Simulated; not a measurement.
System: rock-salt HfN. Method: r²SCAN (PAW).

Settings: plane-wave cutoff 600 eV, 24×24×24 k mesh, Fermi–Dirac smearing of the program's default width, scalar-relativistic PAW data made under PBE.

Computed at the level's own relaxed cell.

Hill averages of the elastic tensor: K = 281.9 GPa, G = 165.2 GPa. Volume 11.584 Å³/atom, mean atomic mass 96.248 u.

Task: Work out the density, the sound velocities of a polycrystal and the elastic Debye temperature, and Pugh's ratio at this level.

Result: ρ = 1.66054 × 96.248/11.584 = 13.797 g/cm³. v_l = √[(K + 4G/3)/ρ] = 6.033 km/s and v_t = √(G/ρ) = 3.460 km/s. The mean follows from 3/v_m³ = 1/v_l³ + 2/v_t³: v_m = 3.843 km/s. Θ_D = (ħ/k_B) v_m (6π²/V)^(1/3) = 76.38 K Å s/km × 3.843 × 1.7227 Å⁻¹ = 506 K, counting all atoms of the cell. K/G = 1.71, to be set beside Pugh's rough bound of 1.75 between brittle and ductile metals.
